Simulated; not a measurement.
Pulling on the C1–C2 bond in C2H4O (SMILES CC=O) (multiplicity 1 held, fragments rigid). Energies count from the point at 1.500 Å.
Geometry at that point (charge 0, multiplicity 1):
```xyz
7

C     -1.1504     0.2077    -0.1133
C      0.3187     0.2754     0.1841
O      1.1109    -0.5935    -0.0708
H     -1.4303     1.0464    -0.7576
H     -1.7156     0.3246     0.8160
H     -1.4068    -0.7352    -0.5923
H      0.6557     1.2136     0.6755
```

Unrestricted levels (U-) break spin symmetry where that is lower. Active spaces are followed from a long bond inwards. Levels need not reach the same state.

Correlated levels freeze the cores.

Run with an electronic-structure code. Each number belongs to the level named beside it.

Problem. What is the computed energy at R = 4.801 Å (U-MP2/cc-pVDZ)?

Solution. 4.14 eV

Doubts at one or more of the structures used: a spin-contaminated determinant (U-MP2/cc-pVDZ).
